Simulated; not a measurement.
## What a trial cell of Ir3Os relaxes into

These are results of an electronic-structure code, DFT PBE, scalar-relativistic, plane waves, PAW, not measurements. Cutoff 420 eV, Γ-centred k mesh, Gaussian smearing, no spin polarisation in the final step.

Ir3Os was placed on the Li3N structure type (P6/mmm, No. 191), with Os in place of N, Ir in place of Li, at a guessed volume.

```yaml
crystal:
  lattice:
    - [3.99676, 0.00000, 0.00000]
    - [-1.99838, 3.46130, 0.00000]
    - [0.00000, 0.00000, 4.21817]
  atoms:
    - { symbol: Os, position: [0.00000, 0.00000, 0.00000] }
    - { symbol: Ir, position: [0.00000, 0.00000, 0.50000] }
    - { symbol: Ir, position: [0.33333, 0.66667, 0.00000] }
    - { symbol: Ir, position: [0.66667, 0.33333, 0.00000] }
```

Cell and atoms relax at zero pressure; the relaxation can't lower the symmetry of the start. After a coarse first stage the cell is made exact in the group found at 0.06 Å.

The zero of energy is the elements' standard structures at the same level; no fitted shifts are applied.

What does it relax into?

It keeps P6/mmm (No. 191). The result has the Li3N structure. Conventional cell: a = 4.508 Å, c = 4.707 Å. Os has 2 Ir at 2.35 Å and 6 Ir at 2.60 Å; around Ir on Wyckoff site b (1 atom of the primitive cell) lie 2 Os at 2.35 Å; Ir on Wyckoff site c (2 atoms of the primitive cell) is coordinated by 3 Ir at 2.60 Å and 3 Os at 2.60 Å.

```
Os Ir
1.0
     4.50806    0.00000    0.00000
    -2.25403    3.90410    0.00000
     0.00000    0.00000    4.70676
Os Ir
1 3
Direct
  0.00000 0.00000 0.00000
  0.00000 0.00000 0.50000
  0.33333 0.66667 0.00000
  0.66667 0.33333 0.00000
```

What are its volume, energy, density and gap?

The volume per atom is 20.71 Å³. The density is 15.37 g/cm³ and the energy over the elements is 1.64 eV/atom. The gap on the 12×12×10 mesh is 0 eV (a metal).

The final run used a 12×12×10 mesh on its 4-atom cell and 0.10 eV smearing. The k mesh leaves about 4 meV/atom of noise in metals. Spin–orbit coupling is left out. A structure relaxed within its symmetry needn't be a true minimum.

Cost: 3 runs of about 1.7 core-minutes in all, on Arm Neoverse V1 (shared hosts).